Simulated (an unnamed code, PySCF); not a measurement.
acetic acid (C₂H₄O₂), SMILES C(=O)(C)O.

Coordinates come from a PBE0-D3(BJ)/def2-SVP optimisation. The values are those of a single conformer.

Vertical ionisation energy (IE) and electron affinity (EA) in eV. Rows of orbital energies are one-electron estimates. Where ΔSCF, EOM or ADC give a negative EA the extra electron is unbound and the value depends on the basis.

| level | IE | EA |
|---|---|---|
| −ε(HOMO), −ε(LUMO), ωB97X/def2-TZVPD (PySCF) | 10.67 | -1.67 |
| −ε(HOMO), −ε(LUMO), PBE/def2-TZVPD (PySCF) | 6.50 | 1.06 |
| ΔSCF, PBE0/def2-SVPD (unnamed code), final states of multiplicity 2 and 2 | … | … |
| ΔSCF, PBE/def2-SVPD (unnamed code), final states of multiplicity 2 and 2 | 10.63 | -1.42 |

What belongs in the gaps? (An estimate is asked for; the answer gives what the named calculation found.)


- ΔSCF, PBE0/def2-SVPD (unnamed code), final states of multiplicity 2 and 2, IE: 10.76
- ΔSCF, PBE0/def2-SVPD (unnamed code), final states of multiplicity 2 and 2, EA: -1.59

What vertical singlet–triplet gap does ΔSCF give with PBE0/def2-SVPD (unnamed code) and with PBE/def2-SVPD (unnamed code)? (The exact figures need the calculation; the answer reports its results.)

5.34 and 5.41 eV (triplet above singlet where positive).
